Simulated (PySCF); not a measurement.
**NH3: NMR shifts at several levels of theory**

How much do the NMR shifts of NH3 (`N`) depend on the level of theory, and what does each level cost?

Computed with PySCF 2.14.0, with density-fitted response routines of our own, on a single molecule in the gas phase. Atoms count from 0, in the outputs and in this text.

## Step 1: Starting geometry

4 atoms, charge 0, multiplicity 1; geometry from: GFN2-xTB.

Bonds of the start (Å): N0–H1 1.01, N0–H2 1.01, N0–H3 1.01.

## Step 2: Shielding tensors: mPW1PW91/cc-pVDZ

Job settings and geometry (Å):

```
{"job": {"kind": "nmr", "xc": "mPW1PW91", "basis": "cc-pVDZ", "pop": false}, "charge": 0, "multiplicity": 1}
N      0.005567     0.002694     0.269341
H      0.924501    -0.196064    -0.106804
H     -0.630350    -0.700539    -0.086466
H     -0.289484     0.898682    -0.098925
```

With the program's defaults for keys left out, this is: GIAO mPW1PW91/cc-pVDZ NMR shielding, non-relativistic, gas phase.

Started as:

```
$ OMP_NUM_THREADS=1 python probes_run.py task.json out
```

One launch serves the whole session: the jobs run in the order shown.

Standard output:

```text
coarse grid: 2928 points
cycle   1  E = -56.5057456215  dE = -6.981e-02  |g| = 3.841e-01  |ddm| = 3.092e+00
cycle   2  E = -56.4929627008  dE =  1.278e-02  |g| = 4.564e-01  |ddm| = 1.110e+00
cycle   3  E = -56.5379060921  dE = -4.494e-02  |g| = 1.620e-02  |ddm| = 6.239e-01
cycle   4  E = -56.5379628096  dE = -5.672e-05  |g| = 1.711e-03  |ddm| = 2.139e-02
cycle   5  E = -56.5379633961  dE = -5.864e-07  |g| = 2.340e-04  |ddm| = 2.434e-03
final grid: 27112 points
cycle   6  E = -56.5390536337  dE = -5.211e-06  |g| = 4.269e-03  |ddm| = 1.866e-02
cycle   7  E = -56.5390517043  dE =  1.929e-06  |g| = 5.304e-03  |ddm| = 1.306e-02
cycle   8  E = -56.5390575913  dE = -5.887e-06  |g| = 5.815e-05  |ddm| = 7.247e-03
cycle   9  E = -56.5390575924  dE = -1.108e-09  |g| = 1.428e-05  |ddm| = 1.243e-04
cycle  10  E = -56.5390575924  dE = -6.889e-11  |g| = 1.529e-06  |ddm| = 2.808e-05
converged SCF energy = -56.5390575924

GIAO shielding tensors (ppm)
atom      isotropic    diamagn.    paramagn.     s11        s22        s33       span
  0 N      274.003     307.946     -33.944    241.176    290.406    290.426     49.249
  1 H       32.096      30.953       1.143     26.436     27.553     42.298     15.862
  2 H       32.093      30.954       1.140     26.435     27.550     42.294     15.859
  3 H       32.094      30.952       1.142     26.436     27.551     42.295     15.859
```

Run time: 0.3 s. Hardware: 1 thread, shared host.

Shifts follow as δ = σ(reference) − σ, with reference shieldings (ppm) from runs at the same level and on the same kind of geometry: ¹H TMS 31.79, ¹⁵N NH3 274.0. The references are single molecules in the gas phase, so shifts against H2O, NH3, PH3, H3PO4 or CFCl3 are not on the usual liquid scales and can be off by tens of ppm. This molecule is itself the reference for ¹⁵N, where its shift is zero by definition. Atoms listed in one row are averaged.

| atoms | environment | σ (ppm) | δ (ppm) |
| --- | --- | --- | --- |
| H1, H2, H3 | hydrogen on a nitrogen | 32.09 | -0.30 |
| N0 | nitrogen bonded to 3 H | 274.0 | 0.0 |

## Step 3: Shielding tensors: WP04/cc-pVDZ

Job settings and geometry (Å):

```
{"job": {"kind": "nmr", "xc": "WP04", "basis": "cc-pVDZ", "pop": false}, "charge": 0, "multiplicity": 1}
N      0.005567     0.002694     0.269341
H      0.924501    -0.196064    -0.106804
H     -0.630350    -0.700539    -0.086466
H     -0.289484     0.898682    -0.098925
```

Method: GIAO WP04/cc-pVDZ NMR shielding, non-relativistic, gas phase.

Standard output:

```text
coarse grid: 2928 points
cycle   1  E = -57.8364699623  dE = -3.495e-02  |g| = 5.866e-01  |ddm| = 3.502e+00
cycle   2  E = -57.7702316630  dE =  6.624e-02  |g| = 7.884e-01  |ddm| = 1.934e+00
cycle   3  E = -57.9102636842  dE = -1.400e-01  |g| = 1.943e-02  |ddm| = 1.122e+00
cycle   4  E = -57.9103535366  dE = -8.985e-05  |g| = 3.103e-03  |ddm| = 3.058e-02
cycle   5  E = -57.9103555625  dE = -2.026e-06  |g| = 4.670e-04  |ddm| = 4.263e-03
final grid: 27112 points
cycle   6  E = -57.9130062304  dE = -6.937e-06  |g| = 5.744e-03  |ddm| = 2.442e-02
cycle   7  E = -57.9129995810  dE =  6.649e-06  |g| = 8.063e-03  |ddm| = 1.974e-02
cycle   8  E = -57.9130133541  dE = -1.377e-05  |g| = 5.833e-05  |ddm| = 1.153e-02
cycle   9  E = -57.9130133548  dE = -7.136e-10  |g| = 1.589e-05  |ddm| = 9.491e-05
converged SCF energy = -57.9130133548

GIAO shielding tensors (ppm)
atom      isotropic    diamagn.    paramagn.     s11        s22        s33       span
  0 N      259.974     309.289     -49.315    229.630    275.137    275.157     45.527
  1 H       32.058      31.118       0.940     26.641     28.121     41.410     14.769
  2 H       32.055      31.120       0.935     26.640     28.118     41.406     14.766
  3 H       32.055      31.118       0.938     26.641     28.118     41.407     14.766
```

Run time: 0.3 s. Hardware: 1 thread, shared host.

In short: δ N0 0.0, H1 -0.05 ppm (means over like atoms).

## Step 4: Shielding tensors: B97-2/cc-pVDZ

Job settings and geometry (Å):

```
{"job": {"kind": "nmr", "xc": "B97-2", "basis": "cc-pVDZ", "pop": false}, "charge": 0, "multiplicity": 1}
N      0.005567     0.002694     0.269341
H      0.924501    -0.196064    -0.106804
H     -0.630350    -0.700539    -0.086466
H     -0.289484     0.898682    -0.098925
```

With the program's defaults for keys left out, this is: GIAO B97-2/cc-pVDZ NMR shielding, non-relativistic, gas phase.

Standard output:

```text
coarse grid: 2928 points
cycle   1  E = -56.5011708170  dE = -6.795e-02  |g| = 3.906e-01  |ddm| = 3.128e+00
cycle   2  E = -56.4850652012  dE =  1.611e-02  |g| = 4.770e-01  |ddm| = 1.157e+00
cycle   3  E = -56.5345465279  dE = -4.948e-02  |g| = 1.593e-02  |ddm| = 6.540e-01
cycle   4  E = -56.5346020845  dE = -5.556e-05  |g| = 1.788e-03  |ddm| = 2.193e-02
cycle   5  E = -56.5346027055  dE = -6.210e-07  |g| = 2.739e-04  |ddm| = 2.562e-03
final grid: 27112 points
cycle   6  E = -56.5347255938  dE = -7.830e-06  |g| = 1.888e-03  |ddm| = 1.610e-02
cycle   7  E = -56.5347252341  dE =  3.597e-07  |g| = 2.371e-03  |ddm| = 5.765e-03
cycle   8  E = -56.5347264177  dE = -1.184e-06  |g| = 5.372e-05  |ddm| = 3.276e-03
cycle   9  E = -56.5347264185  dE = -8.309e-10  |g| = 1.674e-05  |ddm| = 1.108e-04
converged SCF energy = -56.5347264185

GIAO shielding tensors (ppm)
atom      isotropic    diamagn.    paramagn.     s11        s22        s33       span
  0 N      272.554     307.637     -35.083    240.139    288.751    288.771     48.632
  1 H       32.161      31.046       1.115     26.538     27.700     42.244     15.705
  2 H       32.158      31.047       1.111     26.537     27.697     42.239     15.702
  3 H       32.159      31.045       1.113     26.538     27.698     42.240     15.703
```

It took 0.3 s on 1 thread, shared host.

This run: δ N0 0.0, H1 -0.30 ppm (means over like atoms).

## Step 5: NMR shieldings: BHandHLYP/cc-pVDZ

Job settings and geometry (Å):

```
{"job": {"kind": "nmr", "xc": "BHandHLYP", "basis": "cc-pVDZ", "pop": false}, "charge": 0, "multiplicity": 1}
N      0.005567     0.002694     0.269341
H      0.924501    -0.196064    -0.106804
H     -0.630350    -0.700539    -0.086466
H     -0.289484     0.898682    -0.098925
```

With the program's defaults for keys left out, this is: GIAO BHandHLYP/cc-pVDZ NMR shielding, non-relativistic, gas phase.

Standard output:

```text
coarse grid: 2928 points
cycle   1  E = -56.4923215829  dE = -9.321e-02  |g| = 3.172e-01  |ddm| = 2.994e+00
cycle   2  E = -56.4986421136  dE = -6.321e-03  |g| = 2.760e-01  |ddm| = 7.943e-01
cycle   3  E = -56.5145795642  dE = -1.594e-02  |g| = 1.652e-02  |ddm| = 3.992e-01
cycle   4  E = -56.5146428572  dE = -6.329e-05  |g| = 2.357e-03  |ddm| = 2.162e-02
cycle   5  E = -56.5146447381  dE = -1.881e-06  |g| = 2.631e-04  |ddm| = 5.121e-03
final grid: 27112 points
cycle   6  E = -56.5163582255  dE = -2.595e-06  |g| = 1.940e-03  |ddm| = 8.709e-03
cycle   7  E = -56.5163583553  dE = -1.298e-07  |g| = 1.836e-03  |ddm| = 5.451e-03
cycle   8  E = -56.5163590547  dE = -6.993e-07  |g| = 4.710e-05  |ddm| = 2.604e-03
cycle   9  E = -56.5163590562  dE = -1.513e-09  |g| = 6.871e-06  |ddm| = 1.588e-04
cycle  10  E = -56.5163590562  dE = -4.646e-11  |g| = 1.928e-06  |ddm| = 2.626e-05
converged SCF energy = -56.5163590562

GIAO shielding tensors (ppm)
atom      isotropic    diamagn.    paramagn.     s11        s22        s33       span
  0 N      275.405     307.504     -32.099    242.815    291.690    291.711     48.897
  1 H       32.022      30.914       1.107     26.274     27.362     42.429     16.155
  2 H       32.019      30.915       1.104     26.273     27.359     42.424     16.151
  3 H       32.020      30.914       1.106     26.274     27.360     42.426     16.152
```

Wall time 0.3 s (1 thread, shared host).

In short: δ N0 0.0, H1 -0.08 ppm (means over like atoms).

## Step 6: Shielding tensors: CAM-B3LYP/cc-pVDZ

Job settings and geometry (Å):

```
{"job": {"kind": "nmr", "xc": "CAM-B3LYP", "basis": "cc-pVDZ", "pop": false}, "charge": 0, "multiplicity": 1}
N      0.005567     0.002694     0.269341
H      0.924501    -0.196064    -0.106804
H     -0.630350    -0.700539    -0.086466
H     -0.289484     0.898682    -0.098925
```

Method: GIAO CAM-B3LYP/cc-pVDZ NMR shielding, non-relativistic, gas phase.

Standard output:

```text
coarse grid: 2928 points
cycle   1  E = -56.4922027466  dE = -8.667e-02  |g| = 3.527e-01  |ddm| = 3.029e+00
cycle   2  E = -56.4954372234  dE = -3.234e-03  |g| = 3.422e-01  |ddm| = 9.105e-01
cycle   3  E = -56.5195630724  dE = -2.413e-02  |g| = 1.716e-02  |ddm| = 4.782e-01
cycle   4  E = -56.5196276022  dE = -6.453e-05  |g| = 2.631e-03  |ddm| = 2.045e-02
cycle   5  E = -56.5196294737  dE = -1.871e-06  |g| = 2.841e-04  |ddm| = 5.236e-03
final grid: 27112 points
cycle   6  E = -56.5224439334  dE = -4.025e-06  |g| = 2.655e-03  |ddm| = 1.185e-02
cycle   7  E = -56.5224438857  dE =  4.764e-08  |g| = 2.753e-03  |ddm| = 7.565e-03
cycle   8  E = -56.5224454286  dE = -1.543e-06  |g| = 4.101e-05  |ddm| = 3.830e-03
cycle   9  E = -56.5224454296  dE = -9.881e-10  |g| = 6.559e-06  |ddm| = 1.309e-04
converged SCF energy = -56.5224454296

GIAO shielding tensors (ppm)
atom      isotropic    diamagn.    paramagn.     s11        s22        s33       span
  0 N      276.844     307.108     -30.264    242.954    293.779    293.800     50.846
  1 H       32.014      30.812       1.202     26.304     27.402     42.337     16.033
  2 H       32.011      30.813       1.198     26.303     27.399     42.332     16.030
  3 H       32.012      30.812       1.200     26.303     27.400     42.334     16.030
```

Run time: 0.3 s. Hardware: 1 thread, shared host.

This run: δ N0 0.0, H1 -0.22 ppm (means over like atoms).

## Step 7: Nuclear shieldings: wB97X-D/cc-pVDZ

Job settings and geometry (Å):

```
{"job": {"kind": "nmr", "xc": "wB97X-D", "basis": "cc-pVDZ", "pop": false}, "charge": 0, "multiplicity": 1}
N      0.005567     0.002694     0.269341
H      0.924501    -0.196064    -0.106804
H     -0.630350    -0.700539    -0.086466
H     -0.289484     0.898682    -0.098925
```

Level: GIAO wB97X-D/cc-pVDZ NMR shielding, non-relativistic, gas phase.

Standard output:

```text
coarse grid: 2928 points
cycle   1  E = -56.5078752449  dE = -1.028e-01  |g| = 3.400e-01  |ddm| = 3.014e+00
cycle   2  E = -56.5167580423  dE = -8.883e-03  |g| = 2.901e-01  |ddm| = 8.590e-01
cycle   3  E = -56.5338619208  dE = -1.710e-02  |g| = 1.700e-02  |ddm| = 4.147e-01
cycle   4  E = -56.5339297659  dE = -6.785e-05  |g| = 3.049e-03  |ddm| = 2.135e-02
cycle   5  E = -56.5339329685  dE = -3.203e-06  |g| = 2.096e-04  |ddm| = 7.533e-03
final grid: 27112 points
cycle   6  E = -56.5362139783  dE = -2.551e-05  |g| = 4.466e-03  |ddm| = 3.514e-02
cycle   7  E = -56.5362152534  dE = -1.275e-06  |g| = 4.210e-03  |ddm| = 1.200e-02
cycle   8  E = -56.5362187896  dE = -3.536e-06  |g| = 1.830e-04  |ddm| = 5.942e-03
cycle   9  E = -56.5362188182  dE = -2.860e-08  |g| = 4.008e-05  |ddm| = 6.754e-04
cycle  10  E = -56.5362188205  dE = -2.277e-09  |g| = 1.303e-05  |ddm| = 1.850e-04
cycle  11  E = -56.5362188206  dE = -1.953e-10  |g| = 1.133e-06  |ddm| = 6.989e-05
converged SCF energy = -56.5362188206

GIAO shielding tensors (ppm)
atom      isotropic    diamagn.    paramagn.     s11        s22        s33       span
  0 N      273.484     308.667     -35.183    241.212    289.613    289.627     48.415
  1 H       32.100      30.992       1.107     26.444     27.602     42.253     15.810
  2 H       32.097      30.994       1.103     26.443     27.600     42.250     15.807
  3 H       32.098      30.992       1.106     26.443     27.600     42.250     15.807
```

It took 0.3 s on 1 thread, shared host.

This run: δ N0 0.0, H1 -0.22 ppm (means over like atoms).

[end of part 1 of 2]
